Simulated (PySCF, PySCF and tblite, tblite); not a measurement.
# 2-oxetanone (C₃H₄O₂): a scan of ring puckering, part 3 of 4

PySCF and tblite. Atoms count from 0. The steps go on from the part before.

### Step 16. Couplings, coordinate held at -33.6: B3LYP/6-31G*+pcJ-1

The job: settings as JSON, then the geometry in Å.

```
{"job": {"kind": "j", "xc": "B3LYP", "basis": {"default": "6-31G*", "H": "pcJ-1"}, "nuclei": ["H"], "every": 1, "pop": false}, "charge": 0, "multiplicity": 1}
O      1.939462     0.960273    -0.636295
C      0.989929     0.531659    -0.087894
C      0.271616    -0.766004     0.141339
C     -0.890446     0.224945    -0.066846
O     -0.077113     1.222308     0.568610
H      0.327390    -1.077682     1.176978
H      0.427066    -1.597388    -0.544600
H     -1.101120     0.460868    -1.110650
H     -1.818224     0.049651     0.482533
```

Standard output:

```text
coarse grid: 7912 points
cycle   1  E = -266.9915622960  dE =  9.742e-01  |g| = 9.483e-01  |ddm| = 2.865e+00
cycle   2  E = -266.5115536367  dE =  4.800e-01  |g| = 1.856e+00  |ddm| = 2.179e+00
cycle   3  E = -267.1548355037  dE = -6.433e-01  |g| = 2.247e-01  |ddm| = 1.576e+00
cycle   4  E = -267.1634185271  dE = -8.583e-03  |g| = 1.139e-01  |ddm| = 2.580e-01
cycle   5  E = -267.1656383948  dE = -2.220e-03  |g| = 3.201e-02  |ddm| = 9.436e-02
cycle   6  E = -267.1658654082  dE = -2.270e-04  |g| = 5.059e-03  |ddm| = 2.766e-02
cycle   7  E = -267.1658703027  dE = -4.894e-06  |g| = 1.464e-03  |ddm| = 4.334e-03
final grid: 77528 points
cycle   8  E = -267.1247278281  dE = -1.590e-05  |g| = 6.683e-03  |ddm| = 1.459e-02
cycle   9  E = -267.1247086206  dE =  1.921e-05  |g| = 1.191e-02  |ddm| = 1.333e-02
cycle  10  E = -267.1247371918  dE = -2.857e-05  |g| = 1.621e-03  |ddm| = 9.058e-03
cycle  11  E = -267.1247376920  dE = -5.003e-07  |g| = 3.413e-04  |ddm| = 1.272e-03
cycle  12  E = -267.1247377100  dE = -1.791e-08  |g| = 1.567e-04  |ddm| = 3.713e-04
cycle  13  E = -267.1247377147  dE = -4.713e-09  |g| = 2.223e-05  |ddm| = 1.278e-04
cycle  14  E = -267.1247377148  dE = -1.040e-10  |g| = 7.727e-06  |ddm| = 2.652e-05
converged SCF energy = -267.1247377148

Indirect spin-spin couplings (Hz)
  i      j    bonds     total        FC       PSO       DSO        SD
  5 H    6 H    2     -9.608    -9.090     2.158    -2.676         -
  5 H    7 H    3      8.229     9.211     2.006    -2.988         -
  5 H    8 H    3      8.938     8.964     0.278    -0.304         -
  6 H    7 H    3      1.873     1.997     0.399    -0.523         -
  6 H    8 H    3     -0.016     0.557     1.211    -1.784         -
  7 H    8 H    2     -3.852    -3.331     1.928    -2.449         -
```

It took 8.7 s on 1 thread of Intel Xeon at 2.70GHz, shared host; peak memory 0.5 GiB.

In short: HOMO -7.85 eV, LUMO -0.18 eV; dipole 3.42 D.

### Step 17. Couplings, coordinate held at -7: B3LYP/6-31G*+pcJ-1

The job: settings as JSON, then the geometry in Å.

```
{"job": {"kind": "j", "xc": "B3LYP", "basis": {"default": "6-31G*", "H": "pcJ-1"}, "nuclei": ["H"], "every": 1, "pop": false}, "charge": 0, "multiplicity": 1}
O      2.163028     0.905113    -0.124039
C      1.026727     0.578993    -0.031739
C      0.258219    -0.725842     0.083564
C     -0.954414     0.200223    -0.060081
O     -0.092089     1.350081     0.020529
H      0.363328    -1.193447     1.058346
H      0.429210    -1.457749    -0.700810
H     -1.456744     0.162688    -1.026812
H     -1.684915     0.195662     0.749231
```

Standard output:

```text
coarse grid: 7912 points
cycle   1  E = -267.0275832384  dE =  9.530e-01  |g| = 9.280e-01  |ddm| = 2.877e+00
cycle   2  E = -266.5497958811  dE =  4.778e-01  |g| = 1.829e+00  |ddm| = 2.180e+00
cycle   3  E = -267.1767803246  dE = -6.270e-01  |g| = 2.916e-01  |ddm| = 1.648e+00
cycle   4  E = -267.1924945668  dE = -1.571e-02  |g| = 1.086e-01  |ddm| = 2.878e-01
cycle   5  E = -267.1944484213  dE = -1.954e-03  |g| = 3.151e-02  |ddm| = 8.523e-02
cycle   6  E = -267.1946764139  dE = -2.280e-04  |g| = 5.232e-03  |ddm| = 2.733e-02
cycle   7  E = -267.1946817271  dE = -5.313e-06  |g| = 1.471e-03  |ddm| = 4.417e-03
final grid: 77528 points
cycle   8  E = -267.1533450913  dE = -1.828e-05  |g| = 6.202e-03  |ddm| = 1.587e-02
cycle   9  E = -267.1533294261  dE =  1.567e-05  |g| = 1.079e-02  |ddm| = 1.264e-02
cycle  10  E = -267.1533532041  dE = -2.378e-05  |g| = 1.783e-03  |ddm| = 8.545e-03
cycle  11  E = -267.1533538128  dE = -6.087e-07  |g| = 3.185e-04  |ddm| = 1.354e-03
cycle  12  E = -267.1533538285  dE = -1.570e-08  |g| = 1.366e-04  |ddm| = 3.197e-04
cycle  13  E = -267.1533538320  dE = -3.512e-09  |g| = 2.288e-05  |ddm| = 1.046e-04
cycle  14  E = -267.1533538321  dE = -1.116e-10  |g| = 7.206e-06  |ddm| = 2.587e-05
converged SCF energy = -267.1533538321

Indirect spin-spin couplings (Hz)
  i      j    bonds     total        FC       PSO       DSO        SD
  5 H    6 H    2    -16.680   -16.259     2.124    -2.545         -
  5 H    7 H    3      4.917     5.776     1.754    -2.613         -
  5 H    8 H    3      7.745     7.707     0.142    -0.104         -
  6 H    7 H    3      6.082     6.062     0.159    -0.139         -
  6 H    8 H    3      2.743     3.493     1.552    -2.302         -
  7 H    8 H    2     -6.356    -5.829     2.007    -2.534         -
```

It took 7.9 s on 1 thread of Intel Xeon at 2.70GHz, shared host; peak memory 0.5 GiB.

This run: HOMO -7.62 eV, LUMO 0.21 eV; dipole 3.95 D.

### Step 18. Couplings, coordinate held at 20.5: B3LYP/6-31G*+pcJ-1

The job: settings as JSON, then the geometry in Å.

```
{"job": {"kind": "j", "xc": "B3LYP", "basis": {"default": "6-31G*", "H": "pcJ-1"}, "nuclei": ["H"], "every": 1, "pop": false}, "charge": 0, "multiplicity": 1}
O      2.068492     0.985229     0.358027
C      1.009904     0.570242     0.031337
C      0.261554    -0.746186     0.045818
C     -0.936683     0.204050    -0.070159
O     -0.048899     1.223371    -0.567295
H      0.351542    -1.397584     0.911316
H      0.440862    -1.296974    -0.872082
H     -1.719898    -0.037807    -0.790305
H     -1.369219     0.497790     0.886300
```

Standard output:

```text
coarse grid: 7912 points
cycle   1  E = -267.0172573292  dE =  9.566e-01  |g| = 9.328e-01  |ddm| = 2.874e+00
cycle   2  E = -266.5455908103  dE =  4.717e-01  |g| = 1.829e+00  |ddm| = 2.174e+00
cycle   3  E = -267.1706287712  dE = -6.250e-01  |g| = 2.691e-01  |ddm| = 1.618e+00
cycle   4  E = -267.1837563952  dE = -1.313e-02  |g| = 1.103e-01  |ddm| = 2.785e-01
cycle   5  E = -267.1857919631  dE = -2.036e-03  |g| = 3.146e-02  |ddm| = 8.840e-02
cycle   6  E = -267.1860168295  dE = -2.249e-04  |g| = 5.174e-03  |ddm| = 2.746e-02
cycle   7  E = -267.1860219794  dE = -5.150e-06  |g| = 1.484e-03  |ddm| = 4.386e-03
final grid: 77528 points
cycle   8  E = -267.1448808994  dE = -1.689e-05  |g| = 6.510e-03  |ddm| = 1.524e-02
cycle   9  E = -267.1448628902  dE =  1.801e-05  |g| = 1.151e-02  |ddm| = 1.328e-02
cycle  10  E = -267.1448898113  dE = -2.692e-05  |g| = 1.800e-03  |ddm| = 9.074e-03
cycle  11  E = -267.1448904325  dE = -6.211e-07  |g| = 3.310e-04  |ddm| = 1.378e-03
cycle  12  E = -267.1448904497  dE = -1.725e-08  |g| = 1.406e-04  |ddm| = 3.394e-04
cycle  13  E = -267.1448904534  dE = -3.711e-09  |g| = 2.346e-05  |ddm| = 1.093e-04
cycle  14  E = -267.1448904535  dE = -1.177e-10  |g| = 7.325e-06  |ddm| = 2.653e-05
converged SCF energy = -267.1448904535

Indirect spin-spin couplings (Hz)
  i      j    bonds     total        FC       PSO       DSO        SD
  5 H    6 H    2    -13.807   -13.347     2.132    -2.593         -
  5 H    7 H    3      0.926     1.575     1.362    -2.011         -
  5 H    8 H    3      3.934     3.984     0.277    -0.327         -
  6 H    7 H    3      8.609     8.594     0.200    -0.185         -
  6 H    8 H    3      6.855     7.799     1.912    -2.855         -
  7 H    8 H    2     -4.497    -3.957     1.989    -2.528         -
```

It took 6.7 s on 1 thread of Intel Xeon at 2.70GHz, shared host; peak memory 0.5 GiB.

In short: HOMO -7.70 eV, LUMO -0.01 eV; dipole 3.75 D.

### Step 19. Couplings, coordinate held at -20.4: B3LYP/6-31G*+pcJ-1

The job: settings as JSON, then the geometry in Å.

```
{"job": {"kind": "j", "xc": "B3LYP", "basis": {"default": "6-31G*", "H": "pcJ-1"}, "nuclei": ["H"], "every": 1, "pop": false}, "charge": 0, "multiplicity": 1}
O      2.098743     0.917702    -0.377413
C      1.013936     0.561901    -0.067380
C      0.260022    -0.740876     0.099518
C     -0.936764     0.205057    -0.060312
O     -0.085816     1.305760     0.311501
H      0.359007    -1.112167     1.114746
H      0.415774    -1.539829    -0.621165
H     -1.287233     0.314315    -1.086607
H     -1.778392     0.094051     0.625019
```

Standard output:

```text
coarse grid: 7912 points
cycle   1  E = -267.0172987455  dE =  9.560e-01  |g| = 9.329e-01  |ddm| = 2.873e+00
cycle   2  E = -266.5454689154  dE =  4.718e-01  |g| = 1.829e+00  |ddm| = 2.172e+00
cycle   3  E = -267.1706780211  dE = -6.252e-01  |g| = 2.692e-01  |ddm| = 1.617e+00
cycle   4  E = -267.1838175092  dE = -1.314e-02  |g| = 1.102e-01  |ddm| = 2.785e-01
cycle   5  E = -267.1858523818  dE = -2.035e-03  |g| = 3.144e-02  |ddm| = 8.833e-02
cycle   6  E = -267.1860770401  dE = -2.247e-04  |g| = 5.177e-03  |ddm| = 2.744e-02
cycle   7  E = -267.1860821960  dE = -5.156e-06  |g| = 1.484e-03  |ddm| = 4.388e-03
final grid: 77528 points
cycle   8  E = -267.1448798234  dE = -1.770e-05  |g| = 6.364e-03  |ddm| = 1.593e-02
cycle   9  E = -267.1448633335  dE =  1.649e-05  |g| = 1.109e-02  |ddm| = 1.294e-02
cycle  10  E = -267.1448883886  dE = -2.506e-05  |g| = 1.736e-03  |ddm| = 8.724e-03
cycle  11  E = -267.1448889624  dE = -5.739e-07  |g| = 3.322e-04  |ddm| = 1.341e-03
cycle  12  E = -267.1448889796  dE = -1.719e-08  |g| = 1.438e-04  |ddm| = 3.428e-04
cycle  13  E = -267.1448889835  dE = -3.926e-09  |g| = 2.341e-05  |ddm| = 1.136e-04
cycle  14  E = -267.1448889837  dE = -1.191e-10  |g| = 7.241e-06  |ddm| = 2.624e-05
converged SCF energy = -267.1448889837

Indirect spin-spin couplings (Hz)
  i      j    bonds     total        FC       PSO       DSO        SD
  5 H    6 H    2    -13.810   -13.350     2.131    -2.591         -
  5 H    7 H    3      6.857     7.800     1.911    -2.854         -
  5 H    8 H    3      8.609     8.594     0.200    -0.185         -
  6 H    7 H    3      3.936     3.985     0.277    -0.327         -
  6 H    8 H    3      0.929     1.578     1.362    -2.010         -
  7 H    8 H    2     -4.531    -3.992     1.988    -2.527         -
```

Wall time 6.8 s (1 thread of Intel Xeon at 2.70GHz, shared host); peak memory 0.51 GiB.

This run: HOMO -7.70 eV, LUMO -0.01 eV; dipole 3.75 D.

### Step 20. Couplings, coordinate held at 7: B3LYP/6-31G*+pcJ-1

The job: settings as JSON, then the geometry in Å.

```
{"job": {"kind": "j", "xc": "B3LYP", "basis": {"default": "6-31G*", "H": "pcJ-1"}, "nuclei": ["H"], "every": 1, "pop": false}, "charge": 0, "multiplicity": 1}
O      2.154375     0.928320     0.126789
C      1.026985     0.582448     0.001494
C      0.259616    -0.726647     0.067626
C     -0.952999     0.200769    -0.069864
O     -0.076553     1.321481    -0.290477
H      0.356034    -1.297752     0.986824
H      0.443515    -1.367856    -0.789830
H     -1.610591     0.037859    -0.924433
H     -1.537185     0.341895     0.839916
```

Standard output:

```text
coarse grid: 7912 points
cycle   1  E = -267.0277763932  dE =  9.523e-01  |g| = 9.282e-01  |ddm| = 2.877e+00
cycle   2  E = -266.5492510164  dE =  4.785e-01  |g| = 1.830e+00  |ddm| = 2.182e+00
cycle   3  E = -267.1770280955  dE = -6.278e-01  |g| = 2.918e-01  |ddm| = 1.650e+00
cycle   4  E = -267.1927662444  dE = -1.574e-02  |g| = 1.088e-01  |ddm| = 2.881e-01
cycle   5  E = -267.1947244580  dE = -1.958e-03  |g| = 3.154e-02  |ddm| = 8.534e-02
cycle   6  E = -267.1949529927  dE = -2.285e-04  |g| = 5.236e-03  |ddm| = 2.736e-02
cycle   7  E = -267.1949583141  dE = -5.321e-06  |g| = 1.473e-03  |ddm| = 4.422e-03
final grid: 77528 points
cycle   8  E = -267.1533628123  dE = -1.805e-05  |g| = 6.312e-03  |ddm| = 1.639e-02
cycle   9  E = -267.1533466640  dE =  1.615e-05  |g| = 1.094e-02  |ddm| = 1.278e-02
cycle  10  E = -267.1533712016  dE = -2.454e-05  |g| = 1.866e-03  |ddm| = 8.737e-03
cycle  11  E = -267.1533718689  dE = -6.672e-07  |g| = 3.179e-04  |ddm| = 1.405e-03
cycle  12  E = -267.1533718846  dE = -1.570e-08  |g| = 1.360e-04  |ddm| = 3.174e-04
cycle  13  E = -267.1533718880  dE = -3.448e-09  |g| = 2.313e-05  |ddm| = 1.025e-04
cycle  14  E = -267.1533718881  dE = -1.162e-10  |g| = 7.102e-06  |ddm| = 2.656e-05
converged SCF energy = -267.1533718881

Indirect spin-spin couplings (Hz)
  i      j    bonds     total        FC       PSO       DSO        SD
  5 H    6 H    2    -16.687   -16.266     2.123    -2.543         -
  5 H    7 H    3      2.735     3.484     1.550    -2.300         -
  5 H    8 H    3      6.073     6.053     0.160    -0.141         -
  6 H    7 H    3      7.744     7.705     0.138    -0.099         -
  6 H    8 H    3      4.915     5.774     1.753    -2.611         -
  7 H    8 H    2     -6.293    -5.765     2.007    -2.535         -
```

It took 7.1 s on 1 thread of Intel Xeon at 2.70GHz, shared host; peak memory 0.5 GiB.

Key values: HOMO -7.62 eV, LUMO 0.20 eV; dipole 3.95 D.

### Step 21. Couplings, coordinate held at 33.6: B3LYP/6-31G*+pcJ-1

The job: settings as JSON, then the geometry in Å.

```
{"job": {"kind": "j", "xc": "B3LYP", "basis": {"default": "6-31G*", "H": "pcJ-1"}, "nuclei": ["H"], "every": 1, "pop": false}, "charge": 0, "multiplicity": 1}
O      1.890275     1.071731     0.584328
C      0.983309     0.543834     0.050715
C      0.274755    -0.778531     0.008929
C     -0.891907     0.226230    -0.063245
O     -0.022493     1.094188    -0.805276
H      0.367219    -1.467980     0.846993
H      0.410545    -1.275995    -0.943328
H     -1.774230    -0.054299    -0.642986
H     -1.182836     0.650389     0.898425
```

Standard output:

```text
coarse grid: 7912 points
cycle   1  E = -266.9918101240  dE =  9.740e-01  |g| = 9.484e-01  |ddm| = 2.865e+00
cycle   2  E = -266.5116467070  dE =  4.802e-01  |g| = 1.856e+00  |ddm| = 2.178e+00
cycle   3  E = -267.1550992405  dE = -6.435e-01  |g| = 2.247e-01  |ddm| = 1.575e+00
cycle   4  E = -267.1636884597  dE = -8.589e-03  |g| = 1.139e-01  |ddm| = 2.581e-01
cycle   5  E = -267.1659095039  dE = -2.221e-03  |g| = 3.203e-02  |ddm| = 9.440e-02
cycle   6  E = -267.1661368066  dE = -2.273e-04  |g| = 5.058e-03  |ddm| = 2.768e-02
cycle   7  E = -267.1661417008  dE = -4.894e-06  |g| = 1.465e-03  |ddm| = 4.335e-03
final grid: 77528 points
cycle   8  E = -267.1247220104  dE = -1.523e-05  |g| = 6.715e-03  |ddm| = 1.478e-02
cycle   9  E = -267.1247031166  dE =  1.889e-05  |g| = 1.186e-02  |ddm| = 1.331e-02
cycle  10  E = -267.1247314984  dE = -2.838e-05  |g| = 1.612e-03  |ddm| = 9.006e-03
cycle  11  E = -267.1247319922  dE = -4.939e-07  |g| = 3.374e-04  |ddm| = 1.260e-03
cycle  12  E = -267.1247320098  dE = -1.761e-08  |g| = 1.529e-04  |ddm| = 3.658e-04
cycle  13  E = -267.1247320143  dE = -4.483e-09  |g| = 2.358e-05  |ddm| = 1.270e-04
cycle  14  E = -267.1247320144  dE = -1.194e-10  |g| = 7.404e-06  |ddm| = 2.723e-05
converged SCF energy = -267.1247320144

Indirect spin-spin couplings (Hz)
  i      j    bonds     total        FC       PSO       DSO        SD
  5 H    6 H    2     -9.616    -9.099     2.157    -2.674         -
  5 H    7 H    3     -0.016     0.556     1.209    -1.782         -
  5 H    8 H    3      1.874     1.998     0.399    -0.523         -
  6 H    7 H    3      8.936     8.962     0.278    -0.303         -
  6 H    8 H    3      8.234     9.216     2.006    -2.988         -
  7 H    8 H    2     -3.828    -3.306     1.929    -2.451         -
```

Wall time 6.9 s (1 thread of Intel Xeon at 2.70GHz, shared host); peak memory 0.51 GiB.

In short: HOMO -7.85 eV, LUMO -0.18 eV; dipole 3.42 D.

### Step 22. Couplings, coordinate held at -27: B3LYP/6-31G*+pcJ-1

The job: settings as JSON, then the geometry in Å.

```
{"job": {"kind": "j", "xc": "B3LYP", "basis": {"default": "6-31G*", "H": "pcJ-1"}, "nuclei": ["H"], "every": 1, "pop": false}, "charge": 0, "multiplicity": 1}
O      2.031771     0.937225    -0.504718
C      1.002105     0.549158    -0.077311
C      0.263627    -0.752743     0.117234
C     -0.918579     0.211949    -0.062518
O     -0.081318     1.265970     0.446824
H      0.344061    -1.092480     1.143966
H      0.419258    -1.569570    -0.584610
H     -1.197178     0.388301    -1.101350
H     -1.806090     0.064321     0.555443
```

Standard output:

```text
coarse grid: 7912 points
cycle   1  E = -267.0067381266  dE =  9.618e-01  |g| = 9.384e-01  |ddm| = 2.869e+00
cycle   2  E = -266.5357296560  dE =  4.710e-01  |g| = 1.835e+00  |ddm| = 2.169e+00
cycle   3  E = -267.1641214895  dE = -6.284e-01  |g| = 2.490e-01  |ddm| = 1.592e+00
cycle   4  E = -267.1751117862  dE = -1.099e-02  |g| = 1.117e-01  |ddm| = 2.694e-01
cycle   5  E = -267.1772199141  dE = -2.108e-03  |g| = 3.151e-02  |ddm| = 9.078e-02
cycle   6  E = -267.1774431562  dE = -2.232e-04  |g| = 5.118e-03  |ddm| = 2.742e-02
cycle   7  E = -267.1774481750  dE = -5.019e-06  |g| = 1.477e-03  |ddm| = 4.351e-03
final grid: 77528 points
cycle   8  E = -267.1365452704  dE = -1.670e-05  |g| = 6.736e-03  |ddm| = 1.553e-02
cycle   9  E = -267.1365255531  dE =  1.972e-05  |g| = 1.203e-02  |ddm| = 1.373e-02
cycle  10  E = -267.1365547620  dE = -2.921e-05  |g| = 1.721e-03  |ddm| = 9.309e-03
cycle  11  E = -267.1365553277  dE = -5.657e-07  |g| = 3.443e-04  |ddm| = 1.338e-03
cycle  12  E = -267.1365553463  dE = -1.858e-08  |g| = 1.502e-04  |ddm| = 3.627e-04
cycle  13  E = -267.1365553506  dE = -4.319e-09  |g| = 2.220e-05  |ddm| = 1.197e-04
cycle  14  E = -267.1365553507  dE = -1.055e-10  |g| = 7.412e-06  |ddm| = 2.595e-05
converged SCF energy = -267.1365553507

Indirect spin-spin couplings (Hz)
  i      j    bonds     total        FC       PSO       DSO        SD
  5 H    6 H    2    -11.792   -11.304     2.141    -2.629         -
  5 H    7 H    3      7.621     8.588     1.964    -2.932         -
  5 H    8 H    3      8.831     8.836     0.240    -0.245         -
  6 H    7 H    3      2.891     2.978     0.339    -0.426         -
  6 H    8 H    3      0.354     0.963     1.284    -1.894         -
  7 H    8 H    2     -3.825    -3.290     1.965    -2.501         -
```

Run time: 9.9 s. Hardware: 1 thread of Intel Xeon at 2.70GHz, shared host; peak memory 0.5 GiB.

Key values: HOMO -7.77 eV, LUMO -0.11 eV; dipole 3.59 D.

(Part 3 of 4 ends here.)
